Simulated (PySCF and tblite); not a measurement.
C₄H₄O₂, numbered as in [CH:1]#[C:2][C:3](=[O:4])[O:5][CH3:6].

Geometries PBE0-D3(BJ)/def2-SVP; weights from CAM-B3LYP-D3(BJ)/def2-TZVP (IEF-PCM, chloroform) energies and GFN2-xTB thermal corrections, with symmetry numbers and mirror pairs. Conformers within 3 kcal/mol (GFN2-xTB free energy) were kept, 8 at most. GIAO shieldings: wB97X-D/pcSseg-1 (IEF-PCM, chloroform). Shifts are against TMS (¹H), TMS (¹³C) at the same level. Programs: PySCF with density fitting and tblite.

Torsions listed: O4–C3–O5–C6.

| conformer | shape | weight % | dipole D |
| --- | --- | --- | --- |
| 1 | 0° | 100.0 | 2.29 |

Task: How do the computed shifts compare with measured ones?

Result: 
| nucleus | signal | leading conformer | average | measured | medium |
| --- | --- | --- | --- | --- | --- |
| ¹H | H1 | 3.14 | 3.14 | 2.88 | CDCl3 |
| ¹H | H6 | 3.80 | 3.80 | 3.81 | CDCl3 |
| ¹³C | C3 | 160.3 | 160.3 | 153.1 | CDCl3 |
| ¹³C | C6 | 54.4 | 54.4 | 53 | CDCl3 |

Measured values: Pretsch, Buehlmann, Badertscher, Structure Determination of Organic Compounds, 4th ed. (2009); Stadelmann, Balmer, Riniker, Ebert, PCCP 2022. Mean difference for ¹H: 0.12 ppm, scatter 0.14 ppm. Mean difference for ¹³C: 4.30 ppm, scatter 2.90 ppm. The computed shifts are unscaled and lack vibrational corrections.

Cost: the run behind this (10 atoms in its input) took 58 s on one thread of Intel Xeon at 2.6 GHz. The host was shared with other jobs.
